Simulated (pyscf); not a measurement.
# Routes from PH [triplet] + gallane (GaH₃)

Candidate steps break at most two bonds and form at most two. Each was searched with GFN2-xTB (tblite) first. PySCF, gas phase, ωB97X-D3(BJ)/def2-SVP geometries. Energies: ωB97M-D3(BJ)/def2-TZVP, kJ/mol, from the separated reactants, triplet surface; ΔG‡ with ideal gas, 1 atm, RRHO with modes under 100 cm⁻¹ raised to 100, one conformer, R ln 2 for chiral ones without a mode under 150 cm⁻¹.

```json
[
 {"products": "PH₂• + GaH₂•", "type": "hydrogen abstraction", "ΔE‡": "26.3", "ΔE": "+10.8", "ΔG‡ 298 K": "56.3", "ΔG‡ 900 K": "119.0", "ν‡ (cm⁻¹)": "1055i"},
 {"products": ":P–GaH₂ [triplet] + H₂", "type": "four-centre exchange", "ΔE‡": "90.3", "ΔE": "-27.4", "ΔG‡ 298 K": "126.9", "ΔG‡ 900 K": "201.3", "ν‡ (cm⁻¹)": "1449i"}
]
```

Row 1: On the reactant side the descent ends in a complex, 21.3 kJ/mol under the separated species and 38.6 kJ/mol under the saddle at ωB97X-D3(BJ)/def2-TZVP. On the product side the descent ends in a complex, 20.6 kJ/mol under the separated species and 22.6 kJ/mol under the saddle at ωB97X-D3(BJ)/def2-TZVP. Row 2: On the reactant side the descent ends in a complex, 21.3 kJ/mol under the separated species and 95.4 kJ/mol under the saddle at ωB97X-D3(BJ)/def2-TZVP. 

Candidates for which no direct saddle was found, with how the search ended (this doesn't prove that none exists):
- PH₃ + GaH [triplet]: saddle found joins the same species on both sides

Plain bond fissions and candidates not yet searched are not listed, and one of them may be faster. Each barrier is that of the saddle found; lower ones may exist. Elements up to Kr have no core potential and no relativistic terms here.
